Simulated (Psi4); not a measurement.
# B3LYP/def2-SVPD run of C2H5O− (SMILES [CH2-]OC)

Aim: the energy change on altering one bond length of C2H5O− at B3LYP/def2-SVPD, from 2 runs. 

The results are computed with Psi4 1.11.

## Step 1: The system as given

C2H5O− has 8 atoms, charge -1, and is taken as a singlet. SMILES: `[CH2-]OC`. The coordinates come from a GFN2-xTB relaxation.

Bond lengths: C1–O2 1.534 Å, O2–C3 1.369 Å, C1–H4 1.136 Å, C1–H5 1.136 Å, C3–H6 1.109 Å, C3–H7 1.105 Å, C3–H8 1.110 Å. Angles: C1–O2–C3 109.9°, O2–C1–H4 101.9°, O2–C1–H5 101.9°, O2–C3–H6 112.8°, O2–C3–H7 108.7°, O2–C3–H8 112.9°, H4–C1–H5 102.4°, H6–C3–H7 107.8°, H6–C3–H8 106.5°, H7–C3–H8 107.8°.

## Step 2: The energy at B3LYP/def2-SVPD

input.in

```
memory 1.6 GB

molecule m {
  -1 1
  C
  O 1 R2
  C 2 R3 1 A3
  H 1 R4 2 A4 3 D4
  H 1 R5 4 A5 2 D5
  H 3 R6 2 A6 1 D6
  H 3 R7 6 A7 2 D7
  H 3 R8 7 A8 6 D8

  R2 = 1.534294
  R3 = 1.368736
  A3 = 109.93552
  R4 = 1.13611
  A4 = 101.86134
  D4 = -127.56658
  R5 = 1.136231
  A5 = 102.35985
  D5 = 105.15447
  R6 = 1.108714
  A6 = 112.83427
  D6 = -59.87116
  R7 = 1.105222
  A7 = 107.84945
  D7 = 120.1283
  R8 = 1.109575
  A8 = 107.80004
  D8 = -114.65486
  units angstrom
  symmetry c1
  no_reorient
  no_com
}

set {
  basis                def2-SVPD
  puream               true
  e_convergence        1e-09
  d_convergence        1e-08
  scf_type             pk
  dft_radial_points    99
  dft_spherical_points 590
}

E, wfn = energy('b3lyp', return_wfn=True)
oeprop(wfn, 'MULLIKEN_CHARGES', 'MAYER_INDICES', 'LOWDIN_CHARGES')
print_variables()
```

Command:

```console
$ psi4 -i input.in -o input.out -n 1
```

input.out:

```text
Psi4 1.11 release

   => Loading Basis Set <=

    Name: DEF2-SVPD
    Role: ORBITAL
    Keyword: BASIS

         ---------------------------------------------------------
                                   SCF
                              RKS Reference
                        1 Threads,   1525 MiB Core
         ---------------------------------------------------------

  ==> Geometry <==

    Molecular point group: c1
    Full point group: C1

    Geometry (in Angstrom), charge = -1, multiplicity = 1:

       Center              X                  Y                   Z               Mass
    ------------   -----------------  -----------------  -----------------  -----------------
         C            0.000161276453     0.424449248844    -1.212077119531    12.000000000000
         O            0.000161276453     0.424449248844     0.322216880469    15.994914619570
         C            0.000161276453    -0.862267889541     0.788904402784    12.000000000000
[... 4 lines of this table left out ...]
         H            0.893962178061    -1.436771695667     0.469182639910     1.007825032230

  Running in c1 symmetry.

  Rotational constants: A =      1.43056  B =      0.33150  C =      0.29946 [cm^-1]
  Rotational constants: A =  42887.02735  B =   9938.04460  C =   8977.60844 [MHz]
  Nuclear repulsion =   75.015737445972348

  Charge       = -1
  Multiplicity = 1
  Electrons    = 26
  Nalpha       = 13
  Nbeta        = 13

  ==> Algorithm <==

  SCF Algorithm Type is PK.
  DIIS enabled.
  MOM disabled.
  Fractional occupation disabled.
  Guess Type is SAD.
  Energy threshold   = 1.00e-09
  Density threshold  = 1.00e-08
  Integral threshold = 1.00e-12

  ==> Primary Basis <==

  Basis Set: DEF2-SVPD
    Blend: DEF2-SVPD
    Number of shells: 45
    Number of basis functions: 103
    Number of Cartesian functions: 109
    Spherical Harmonics?: true
    Max angular momentum: 2

  ==> DFT Potential <==

   => LibXC <=

[... 94 lines left out ...]
                        Total Energy        Delta E     RMS |[F,P]|
[... 2 lines left out ...]
   @RKS iter   1:  -153.85244952585109   -2.56219e-01   7.96456e-03 ADIIS/DIIS
[... 1 line left out ...]
   @RKS iter   3:  -154.21702008038810   -2.13922e+00   2.41697e-03 ADIIS/DIIS
[... 1 line left out ...]
   @RKS iter   5:  -154.25065619716767   -6.63886e-03   2.94899e-04 ADIIS/DIIS
[... 1 line left out ...]
   @RKS iter   7:  -154.25106843053680   -1.38180e-04   2.75263e-05 DIIS
[... 1 line left out ...]
   @RKS iter   9:  -154.25107328467092   -8.43354e-08   1.02449e-06 DIIS
[... 1 line left out ...]
   @RKS iter  11:  -154.25107329244517   -2.37804e-10   2.46494e-08 DIIS
[... 1 line left out ...]
  Energy and wave function converged.
[... 31 lines left out ...]
  @RKS Final Energy:  -154.25107329244963
[... 4 lines left out ...]
    One-Electron Energy =                -363.0918979951559322
[... 1 line left out ...]
    DFT Exchange-Correlation Energy =     -17.3162629964290673
[... 1 line left out ...]
    VV10 Nonlocal Energy =                  0.0000000000000000
[... 15 lines left out ...]
 Dipole X            :          0.0014725           -0.0059992           -0.0045266
[... 1 line left out ...]
 Dipole Z            :          1.5183560           -0.0689220            1.4494341
[... 40 lines left out ...]
                 6                   7                   8

    1    -0.01950959672193    -0.03289555146741    -0.02063139410007
    2     0.05944012319296     0.07868431484740     0.05948835317065
    3     0.96481821961434     0.99787664209964     0.96511190262183
[... 4 lines of this table left out ...]
    8     0.08027980889411     0.03502558468001     0.00000000000000

  Atomic Valences:

 #  #
 Irrep: 1
      1:    3.071261427444265
      2:    2.107982905326546
      3:    4.456835723090734
      4:    1.346038057559676
      5:    1.345110579068216
      6:    1.103150812797660
      7:    1.095230803318203
      8:    1.102335945602084

  Variable Map:
  ----------------------------------------------------------------------------
  "CURRENT ENERGY"              =>    -154.251073292450
  "CURRENT REFERENCE ENERGY"    =>    -154.251073292450
  "DD SOLVATION ENERGY"         =>       0.000000000000
  "DFT FUNCTIONAL TOTAL ENERGY" =>    -154.251073292450
  "DFT TOTAL ENERGY"            =>    -154.251073292450
  "DFT VV10 ENERGY"             =>       0.000000000000
  "DFT XC ENERGY"               =>     -17.316262996429
  "GRID ELECTRONS ALPHA"        =>      13.000000023307
  "GRID ELECTRONS BETA"         =>      13.000000023307
  "GRID ELECTRONS TOTAL"        =>      26.000000046614
  "NUCLEAR REPULSION ENERGY"    =>      75.015737445972
  "ONE-ELECTRON ENERGY"         =>    -363.091897995156
  "PCM POLARIZATION ENERGY"     =>       0.000000000000
  "PE ENERGY"                   =>       0.000000000000
  "SCF ITERATION ENERGY"        =>    -154.251073292450
  "SCF ITERATIONS"              =>      12.000000000000
  "SCF TOTAL ENERGY"            =>    -154.251073292450
  "TWO-ELECTRON ENERGY"         =>     151.141350253163
  "XC GRID RADIAL POINTS"       =>      99.000000000000
  "XC GRID SPHERICAL POINTS"    =>     590.000000000000
  "XC GRID TOTAL POINTS"        =>  447396.000000000000

  Array Variable Map:
  ----------------------------------------------------------------------------
  "CURRENT DIPOLE"              =>      -0.004526636373 ... 1.449434074225 1 by 3
  "SCF DIPOLE"                  =>      -0.004526636373 ... 1.449434074225 1 by 3
  "SCF TOTAL ENERGIES"          =>    -153.596230101402 ... -154.251073292450 1 by 13

    Psi4 run time: 0:00:26.17
```

Run time: 28 s. Hardware: 1 thread of Intel Xeon Platinum 8488C (Sapphire Rapids), shared host; peak memory 0.7 GiB.

## Step 3: The distorted shape: energy and forces at B3LYP/def2-SVPD

calc.in

```
memory 1600 mb

molecule {
  -1 1
  C     -0.955163     0.816424    -0.486872
  O      0.354147     0.055284    -0.732702
  C      0.842707    -0.427426     0.451248
  H     -1.657273     0.318984    -1.228722
  H     -0.742403     1.815044    -0.985382
  H      1.053627     0.373604     1.188208
  H      1.788897    -0.963106     0.253038
  H      0.044350    -1.243620     1.021010
  symmetry c1
  no_reorient
  no_com
}

set globals {
  puream               true
  e_convergence        1e-09
  d_convergence        1e-08
  scf_type             pk
  dft_radial_points    99
  dft_spherical_points 590
}

gradient('b3lyp/def2-SVPD')
```

Command:

```console
$ psi4 -n 1 calc.in calc.out
```

calc.out:

```text
Psi4 1.11 release

gradient() will perform analytic gradient computation.

   => Loading Basis Set <=

    Name: DEF2-SVPD
    Role: ORBITAL
    Keyword: BASIS

         ---------------------------------------------------------
                                   SCF
                              RKS Reference
                        1 Threads,   1525 MiB Core
         ---------------------------------------------------------

  ==> Geometry <==

    Molecular point group: c1
    Full point group: C1

    Geometry (in Angstrom), charge = -1, multiplicity = 1:

       Center              X                  Y                   Z               Mass
    ------------   -----------------  -----------------  -----------------  -----------------
         C           -0.955163000000     0.816424000000    -0.486872000000    12.000000000000
         O            0.354147000000     0.055284000000    -0.732702000000    15.994914619570
         C            0.842707000000    -0.427426000000     0.451248000000    12.000000000000
[... 4 lines of this table left out ...]
         H            0.044350000000    -1.243620000000     1.021010000000     1.007825032230

  Running in c1 symmetry.

  Rotational constants: A =      1.04519  B =      0.32400  C =      0.27840 [cm^-1]
  Rotational constants: A =  31334.12944  B =   9713.31716  C =   8346.14497 [MHz]
  Nuclear repulsion =   74.435073925363014

  Charge       = -1
  Multiplicity = 1
  Electrons    = 26
  Nalpha       = 13
  Nbeta        = 13

  ==> Algorithm <==

  SCF Algorithm Type is PK.
  DIIS enabled.
  MOM disabled.
  Fractional occupation disabled.
  Guess Type is SAD.
  Energy threshold   = 1.00e-09
  Density threshold  = 1.00e-08
  Integral threshold = 1.00e-12

  ==> Primary Basis <==

[... 106 lines left out ...]
                        Total Energy        Delta E     RMS |[F,P]|
[... 2 lines left out ...]
   @RKS iter   1:  -153.84157972794608   -2.96342e-01   7.93331e-03 DIIS/ADIIS
[... 1 line left out ...]
   @RKS iter   3:  -154.20595043344875   -2.23713e+00   2.45151e-03 DIIS/ADIIS
[... 1 line left out ...]
   @RKS iter   5:  -154.24062274844130   -8.33133e-03   2.83162e-04 DIIS/ADIIS
[... 1 line left out ...]
   @RKS iter   7:  -154.24102581942057   -1.32461e-04   2.85397e-05 DIIS
[... 1 line left out ...]
   @RKS iter   9:  -154.24103114388390   -9.49976e-08   1.02597e-06 DIIS
[... 1 line left out ...]
   @RKS iter  11:  -154.24103115196823   -2.06313e-10   2.62389e-08 DIIS
[... 1 line left out ...]
  Energy and wave function converged.
[... 31 lines left out ...]
  @RKS Final Energy:  -154.24103115197346
[... 4 lines left out ...]
    One-Electron Energy =                -361.8964652864081586
[... 1 line left out ...]
    DFT Exchange-Correlation Energy =     -17.2744135978790467
[... 1 line left out ...]
    VV10 Nonlocal Energy =                  0.0000000000000000
[... 15 lines left out ...]
 Dipole X            :         -3.9098495            4.9995312            1.0896818
[... 1 line left out ...]
 Dipole Z            :         11.4971450          -11.0118272            0.4853178
[... 25 lines left out ...]
  Nuclear repulsion =   74.435073925363014

  ==> Basis Set <==

  Basis Set: DEF2-SVPD
    Blend: DEF2-SVPD
    Number of shells: 45
    Number of basis functions: 103
    Number of Cartesian functions: 109
    Spherical Harmonics?: true
    Max angular momentum: 2

  ==> DirectJKGrad: Integral-Direct SCF Gradients <==

    Gradient:                    1
    J tasked:                  Yes
    K tasked:                  Yes
    wK tasked:                  No
    Integrals threads:           1
    Schwarz Cutoff:          1E-12

  ==> DFT Potential <==

   => LibXC <=

    Version 7.1.2

   => Composite Functional: B3LYP <=

    B3LYP Hyb-GGA Exchange-Correlation Functional

    Deriv               =              1
    GGA                 =           TRUE
    Meta                =          FALSE

    Exchange Hybrid     =           TRUE
    MP2 Hybrid          =          FALSE

   => Exchange Functionals <=

    0.0800   Slater exchange
    0.7200         Becke 88

   => Exact (HF) Exchange <=

    0.2000               HF

   => Correlation Functionals <=

    0.1900   Vosko, Wilk & Nusair (VWN5_RPA)
    0.8100   Lee, Yang & Parr

   => LibXC Density Thresholds  <==

    XC_HYB_GGA_XC_B3LYP:  1.00E-15

   => Molecular Quadrature <=

    Radial Scheme          =       TREUTLER
    Pruning Scheme         =           NONE
    Nuclear Scheme         =       TREUTLER

    Blocking Scheme        =         OCTREE
    BS radius alpha        =              1
    Pruning alpha          =              1
    Radial Points          =             99
    Spherical Points       =            590
    Total Points           =         447712
    Total Blocks           =           3191
    Max Points             =            256
    Max Functions          =            103
    Weights Tolerance      =       1.00E-15

  -Total Gradient:
     Atom            X                  Y                   Z
    ------   -----------------  -----------------  -----------------
       1       -0.004000152491    -0.001560881658     0.016952474790
       2        0.013141048165    -0.004422828295    -0.004994615079
       3        0.027321007885     0.034448707238    -0.021574098961
[... 4 lines of this table left out ...]
       8       -0.035677389762    -0.036148345354     0.023594133835

	total time  =          6 seconds =       0.10 minutes

    Psi4 run time: 0:00:33.87
```

It took 35 s on 1 thread of Intel Xeon Platinum 8488C (Sapphire Rapids), shared host; peak memory 0.71 GiB.

## Step 4: What came out

Level: B3LYP/def2-SVPD.

| quantity | value |
| --- | --- |
| first shape: total energy | -154.25107 Eh |
| first shape: HOMO energy | 1.40 eV |
| first shape: LUMO energy | 4.71 eV |
| first shape: HOMO–LUMO gap | 3.31 eV |
| distorted shape: total energy | -154.24103 Eh |
| distorted shape: HOMO energy | 1.36 eV |
| distorted shape: LUMO energy | 4.65 eV |
| distorted shape: HOMO–LUMO gap | 3.30 eV |
| distorted shape: largest force on an atom | 2.880 eV/Å |
| energy change with the C3–H8 bond stretched from 1.110 to 1.276 Å | 0.273 eV |

What this shows: With the C3–H8 bond stretched from 1.110 to 1.276 Å the energy rises by 0.27 eV (6.3 kcal/mol). The first shape isn't relaxed at this level, so the change isn't measured from a minimum. The HOMO of this anion lies above zero, so its frontier levels hang on the basis. The HOMO (first shape) lies at positive energy, 1.40 eV: either the electron is unbound or self-interaction and a compact basis push the level up; values depend on the basis. The HOMO (distorted shape) lies at positive energy, 1.36 eV: either the electron is unbound or self-interaction and a compact basis push the level up; values depend on the basis.
